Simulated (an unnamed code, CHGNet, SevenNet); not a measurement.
## Tetragonal perovskite KNbO₃ (high-temperature phase): properties by level of theory

```json
[
 {"level (code)": "CHGNet 0.3.0", "lattice parameter a (Å)": "4.021", "c axis length (Å)": "4.230"},
 {"level (code)": "SevenNet-l3i5", "lattice parameter a (Å)": "4.030", "c axis length (Å)": "4.206"},
 {"level (code)": "PBE-D3(BJ) (unnamed code)", "lattice parameter a (Å)": "3.983", "c axis length (Å)": "4.113"},
 {"level (code)": "PBE0 (unnamed code)", "lattice parameter a (Å)": "3.954", "c axis length (Å)": "4.145"},
 {"level (code)": "r²SCAN0 (unnamed code)", "lattice parameter a (Å)": "3.946", "c axis length (Å)": "4.085"}
]
```

Caveats: the relaxation could not lower the start's symmetry, so the cell can be a saddle point above a distorted one (CHGNet 0.3.0, SevenNet-l3i5, PBE-D3(BJ), PBE0, r²SCAN0). The unnamed code's density-functional and Hartree–Fock values are scalar-relativistic unless marked +SOC, with PAW data made under PBE.

Computed values are for the static lattice.

The unnamed code is a quantum-chemistry and plane-wave program.
